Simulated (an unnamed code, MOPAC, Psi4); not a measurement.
Molecule: hydrogen peroxide, H$_{2}$O$_{2}$ (charge 0, singlet). SMILES: OO
Geometry: optimised at B3LYP-D3(BJ)/def2-TZVP (unnamed code).

PM6 beside other levels, property by property. Terms: open shells spin-unrestricted; non-relativistic; dispersion terms only where a functional's name holds one; each state is the SCF solution reached for its charge and spin; frozen cores in correlated levels; six Cartesian d functions in 6-31G* and its kin unless marked 5d; PM7 with its own dispersion and hydrogen-bond terms; spin-orbit terms left out. CBS marks a two-point X^-3 extrapolation of the correlation energy; Hartree-Fock from the larger set. First-principles rows: single points at B3LYP-D3(BJ) geometries (unnamed code), with unscaled harmonic terms from B3LYP/6-31G* at its own minima, enthalpies of formation by atomisation with measured atoms. Semi-empirical rows: MOPAC heats of formation at their own minima for 298 K, the proton's as measured; differences of heats of formation at the shared geometry for vertical values; dipoles at the shared geometry. Anions need diffuse functions, which STO-3G, LANL2DZ, def2-SVP, cc-pVDZ and Pople sets without + lack.

Measured values: Active Thermochemical Tables 1.112 (ions: stationary electron), as tabulated in the package chemicals; Active Thermochemical Tables 1.112 (ions: stationary electron), as tabulated in the package chemicals; CCCBDB table in ASE; they hold spin-orbit and core effects, anharmonicity. Coupled cluster (unnamed code) is a level with limits of its own, used here on species with T1 under 0.025 (0.045 for open shells) and stable references: CCSD(T)/CBS(cc-pVTZ,cc-pVQZ).

| property | PM6 (MOPAC) | PM7 (MOPAC) | B3LYP/6-31G* (unnamed code) | wB97X-D/6-31G* (Psi4) | to compare with |
|---|---|---|---|---|---|
| deprotonation enthalpy (H-O bond) at 298 K, to [O-]O + H+ (kcal/mol) | 377.2 | 383.3 | 398.2 | 399.2 | 376.2 measured |
| vertical ionisation energy to the doublet (eV) | 10.58 | 10.86 | 11.26 | 11.39 | 11.70 measured |
| proton affinity at O (heteroatom site), enthalpy at 298 K, to O[OH2+] (kcal/mol) | 169.8 | 163.3 | 161.9 | 162.8 | 159.6 coupled cluster |
| H-O bond dissociation enthalpy at 298 K, to [O]O (HO2) + H atom (kcal/mol) | 81.2 | 85.5 | 77.5 | 78.2 | 87.4 measured |
| enthalpy of formation at 298 K (kcal/mol) | -24.0 | -30.2 | -21.9 | -22.6 | -32.4 measured |

As the rows show:
- deprotonation enthalpy (H-O bond) at 298 K, to [O-]O + H+: PM6 lies 1.0 kcal/mol above the measured value.
- vertical ionisation energy to the doublet: PM6 lies 1.12 eV below the measured value.
- proton affinity at O (heteroatom site), enthalpy at 298 K, to O[OH2+]: PM6 lies 10.2 kcal/mol above coupled cluster.
- H-O bond dissociation enthalpy at 298 K, to [O]O (HO2) + H atom: PM6 lies 6.2 kcal/mol below the measured value.
- enthalpy of formation at 298 K: PM6 lies 8.4 kcal/mol above the measured value.

The properties are those with a value to compare with, at most eight drawn at random. No case is left out for the size of its miss. Left out are saddle points of the reference geometry, anions that the best level run finds unbound, excited spin states, species near biochemistry, cases with under five habitual levels, runs that failed or whose electronic state is in doubt, and table entries that another table contradicts.
